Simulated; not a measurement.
in.yaml

```yaml
crystal:
  periodic: [false, false, false]
  atoms:
    - {symbol: Ge, position_ang: [0.000000, -0.030940, 0.697355]}
    - {symbol: N, position_ang: [0.000000, 0.477061, -1.200315]}
    - {symbol: O, position_ang: [0.000000, -0.277170, -2.115293]}
basis:
  gaussian: {orbitals: cc-pVTZ}
total_charge: 1
magnetization: {spin_polarized: false, initial_magnetization: 2}
correlation: {method: ccsdt_q, electrons: outside_noble_gas}
```

```sh
$ dft run in.yaml --threads 2 --pin off --events-out ev --progress --plain --max-ram 24576MiB --backend cuda --devices 0, --max-vram 18GiB
```

**Question.** Roughly how long does this take on 2 threads of AMD EPYC 7R13 with a shared H100 80 GB, shared host, and how much host memory?

**Answer.** 2 min wall and 2.2 GiB.

```
1261 factors; integrals over basis functions are off by at most 1.8e-7 eV
mean field evaluation 1: about -59974.4386 eV, gradient 5.3e1 eV
mean field evaluation 2: about -59974.4467 eV, gradient 5.3e1 eV
mean field evaluation 4: about -59983.5059 eV, gradient 7.9e0 eV
mean field evaluation 8: about -59984.0410 eV, gradient 6.8e-1 eV
mean field evaluation 16: about -59984.0602 eV, gradient 2.5e-4 eV
mean field evaluation 32: about -59971.0567 eV, gradient 4.3e1 eV
mean field evaluation 64: about -59982.5921 eV, gradient 5.8e-5 eV
mean field evaluation 96: about -59983.9795 eV, gradient 1.8e0 eV
mean field evaluation 128: about -59983.1317 eV, gradient 1.0e1 eV
mean field evaluation 160: about -59983.7316 eV, gradient 3.5e0 eV
...
cycle  21  -14.28587087 eV  change   -1.1e-5 eV  update   1.9e-5
cycle  22  -14.28585688 eV  change    1.4e-5 eV  update   1.3e-5
cycle  23  -14.28585583 eV  change    1.1e-6 eV  update   8.1e-6
cycle  24  -14.28585714 eV  change   -1.3e-6 eV  update   5.6e-6
cycle  25  -14.28585436 eV  change    2.8e-6 eV  update   3.3e-6
cycle  26  -14.28585303 eV  change    1.3e-6 eV  update   2.4e-6
cycle  27  -14.28585415 eV  change   -1.1e-6 eV  update   1.6e-6
cycle  28  -14.28585352 eV  change    6.2e-7 eV  update   1.0e-6
cycle  29  -14.28585271 eV  change    8.1e-7 eV  update   6.2e-7
cycle  30  -14.28585227 eV  change    4.4e-7 eV  update   4.1e-7
perturbative correction -0.08279622 eV, -0.0030427048 hartree
Total energy: -59998.42882198 eV, -2204.9015908122 hartree
```
